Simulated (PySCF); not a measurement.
Molecule: Acetyl Cyanide (SMILES CC(=O)C#N).

Mapped SMILES: `[CH3:1][C:2](=[O:3])[C:4]#[N:5]` (H(Xn): hydrogen on atom n).

Geometry PBE0-D3(BJ)/def2-SVP throughout; GIAO in PySCF 2.14.0 with density-fitted response routines, gas phase, one conformer, non-relativistic; equivalent atoms averaged; functional PBE0.

Question: How do the absolute shieldings σ depend on the basis set? (ppm; last column core-seconds on shared hosts with different chips, so compare them loosely)

Answer: 
```
    basis set  functions     C2     C4     C1      O3     N5  H(C1)  core-s
       STO-3G         28  117.1  144.1  205.6  -294.6   73.1  29.96     2.2
        6-31G         51   28.3   86.1  166.1  -376.0   -7.7  29.92     4.6
     pcSseg-0         51   -0.9   62.7  155.5  -477.5  -52.9  29.89     4.2
       6-31G*         76   27.6   88.9  163.3  -325.4   -4.3  29.72     6.4
     def2-SVP         85   20.9   84.5  163.0  -346.9  -16.0  29.14     6.3
      cc-pVDZ         85   24.1   86.6  164.9  -338.5   -8.3  29.09      10
     pcSseg-1        100    5.8   66.4  149.8  -393.1  -43.5  28.83     8.9
  aug-cc-pVDZ        142   21.1   83.4  162.9  -324.6   -8.5  28.91      11
6-311+G(2d,p)        153    8.0   69.3  153.0  -367.7  -33.2  29.14      14
    def2-TZVP        173    6.5   69.1  152.6  -372.8  -35.9  29.14      18
      cc-pVTZ        192    8.9   71.1  153.9  -368.4  -33.9  28.94      20
     IGLO-III        205    0.0   63.9  149.2  -385.7  -42.4  28.96      16
     pcSseg-2        222   -1.1   63.1  149.1  -387.8  -45.6  28.86      15
```

Question: Which nucleus moves most, in ppm?

Answer: O3 (carbonyl oxygen of an acyl cyanide): from -477.5 ppm with pcSseg-0 to -294.6 ppm with STO-3G. The smallest spread is 1.13 ppm, at H(C1). Proton shifts span only some 12 ppm, so a few tenths of a ppm matter as much there as several ppm in carbon.

Question: Taking the largest basis, pcSseg-2 (222 functions), as the yardstick, rank the others by their worst heavy-atom deviation.

Answer: IGLO-III 3.2 ppm (205 functions), pcSseg-1 6.9 ppm (100 functions), def2-TZVP 15.0 ppm (173 functions), cc-pVTZ 19.5 ppm (192 functions), 6-311+G(2d,p) 20.2 ppm (153 functions), 6-31G 37.9 ppm (51 functions), def2-SVP 41.0 ppm (85 functions), cc-pVDZ 49.4 ppm (85 functions), 6-31G* 62.5 ppm (76 functions), aug-cc-pVDZ 63.2 ppm (142 functions), pcSseg-0 89.7 ppm (51 functions), STO-3G 118.7 ppm (28 functions).

A small basis that lands close on one nucleus may do so by chance; judge by the trend and by all nuclei.

Hardware used for the timed runs behind this: one thread of Arm Neoverse N1 or Arm Neoverse V1 (where recorded). Some machines were shared with other jobs.
